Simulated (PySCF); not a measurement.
A series of substituents X on one scaffold: allenyl-X. Isolated molecules, 0 K electronic values unless said otherwise. One relaxed conformer stands for each flexible species; it need not be the lowest. Strings in code marks are SMILES.

Excitations are Tamm–Dancoff values on a coarser integration grid. The basis has no diffuse functions, so Rydberg states are missing or too high.

A: X = amino
B: X = mercapto
C: X = formyl (`C=C=CC=O`)
D: X = vinyl (`C=C=CC=C`)
E: X = AlH2
F: X = fluoro

Question: Order them by brightest of the four lowest singlets (TDA) (lowest first) at the level ωB97X-D3(BJ)/def2-TZVP // PBE0-D3(BJ)/def2-TZVP (PySCF 2.14.0).

Answer: E (6.16 eV), D (6.45 eV), B (6.64 eV), C (6.74 eV), A (7.20 eV), F (8.61 eV)
